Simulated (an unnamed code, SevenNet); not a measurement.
For solid ammonia, the machine-learned potential SevenNet-l3i5 (trained on PBE and PBE+U data) gives:

| Item | Result |
|---|---|
| equilibrium lattice constant a | 5.137 Å |
| bulk modulus B0 | 9.1 GPa |

### Question
What does r²SCAN (unnamed code, PAW) give for the same quantities?

### Answer

- lattice constant a: 5.010 Å (drops by 2.5 %)
- bulk modulus: 7.6 GPa (shrinks by 16 %)

Changes are worked out from the printed values.

Unless a cell is named, each level is at its own relaxed cell (SevenNet-l3i5 8.47, r²SCAN 7.86 Å³/atom).

Caveats: the cell comes from a level without a dispersion term, which matters for the spacing of layers, chains or molecules (r²SCAN). The unnamed code's density-functional and Hartree–Fock values are scalar-relativistic unless marked +SOC, with PAW data made under PBE.
